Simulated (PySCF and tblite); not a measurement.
Results of a calculation; reference values are marked as such.
C3H4O2, numbered as in [CH2:1]=[CH:2][O:3][CH:4]=[O:5].

Search: ETKDG and KDG, MMFF94s, GFN2-xTB, 90 starts; geometries at PBE0-D3(BJ)/def2-SVP. Weights use PBE0-D3(BJ)/def2-TZVP energies plus GFN2-xTB zero-point and thermal terms (modes under about 100 cm⁻¹ blended into free rotors). Symmetry numbers and mirror images are counted. Conformers within 4 kcal/mol (GFN2-xTB free energy) were kept, 5 at most. GIAO shieldings: PBE0/pcSseg-1. Shifts are against TMS (¹H), TMS (¹³C) at the same level; of two unlike H on one atom, a is the less shielded. Codes: tblite and PySCF.

Task: What shifts does this protocol give at 298.15 K under fast conformational exchange?

Result: ¹H: 7.80 (H2, 1H), 7.72 (H4, 1H), 5.24 (H1a, 1H), 4.88 (H1b, 1H) ppm. ¹³C: 159.7 (C4), 146.5 (C2), 103.5 (C1) ppm.

Task: How do the conformers differ?

Result: Torsions listed: C1–C2–O3–C4, C2–O3–C4–O5.
```tsv
conformer	shape	weight %
1	180°, 0°	99.2
2	0°, 0°	0.8
```

| signal | 1 | 2 | average |
| --- | --- | --- | --- |
| H1a | 5.23 | 6.68 | 5.24 |
| H1b | 4.88 | 5.04 | 4.88 |
| H2 | 7.81 | 6.32 | 7.80 |
| H4 | 7.72 | 7.91 | 7.72 |
| C1 | 103.4 | 111.2 | 103.5 |
| C2 | 146.5 | 150.7 | 146.5 |
| C4 | 159.7 | 162.1 | 159.7 |

Task: Which signal moves most, for its nucleus, between 150 and 400 K through the change of populations alone?

Result: H2: 7.81 ppm at 150 K, 7.81 ppm at 200 K, 7.81 ppm at 250 K, 7.80 ppm at 298.15 K, 7.77 ppm at 400 K.

Shifts are unscaled: against experiment ¹³C can be off by 15 ppm or more and ¹H by 0.8 ppm.

The calculation behind this (9 atoms in its input) needed 22 s on one thread of Arm Neoverse V2. The host was shared with other jobs, which can slow a run.
